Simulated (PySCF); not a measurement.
Gas-phase reaction: H₂SiO + SiH₄ + C₄H₈ (1-butene) → (CH₃)₃SiOH + H₂CSiH₂

Computed with PySCF and rigid-rotor harmonic-oscillator thermochemistry at 1 bar. S°(298 K) at PBE0/def2-TZVP differs from the NASA 1993 table for C₄H₈ (1-butene) (-15 J/mol/K); whether the harmonic model or the table's entry is off was not settled. † marks an energy on the PBE0/def2-TZVP geometry and frequencies; other levels use their own. MP2 freezes the core. 6-31G* has spherical d functions here. All species are closed-shell singlets. B3LYP is the form with VWN-RPA correlation. H₂SiO, H₂CSiH₂: computed as isolated molecules; such fragments, hydroxides, amides, oligomers or adducts are transient or little studied in the gas. MP2 isn't extrapolated to the basis-set limit; its ΔH°(298 K) is -190.8 kJ in def2-SVP and -224.9 kJ in def2-TZVPP. The harmonic model lacks anharmonicity and excited electronic states, which grow with temperature; levels with a mode under 35 cm⁻¹ are left out. Internal rotation in C₄H₈ (1-butene), (CH₃)₃SiOH is treated as a harmonic vibration of one conformer, which makes the entropy rough.

```
level               ΔE electronic, kJ  ΔH°(298 K), kJ  ΔS°(298 K), J/K  ΔG°(1000 K), kJ
------------------  -----------------  --------------  ---------------  ---------------
B3LYP/def2-TZVP†                 -211            -193             -116              -91
HF/6-31G*                        -190            -174             -120              -68
HF/def2-TZVP†                    -203            -185             -116              -82
M06-2X/def2-TZVP†                -252            -234             -116             -132
MP2/def2-SVP†                    -209            -191             -116              -88
MP2/def2-TZVPP†                  -243            -225             -116             -122
PBE/def2-TZVP†                   -229            -211             -116             -109
PBE0/def2-SVP†                   -243            -226             -116             -123
PBE0/def2-TZVP                   -247            -229             -116             -127
ωB97M-V/def2-TZVP†               -245            -228             -116             -125
ωB97X-V/def2-TZVP†               -237            -219             -116             -117
```
ΔH° is lowest at M06-2X/def2-TZVP† and highest at HF/6-31G*. No reference value is set beside these.
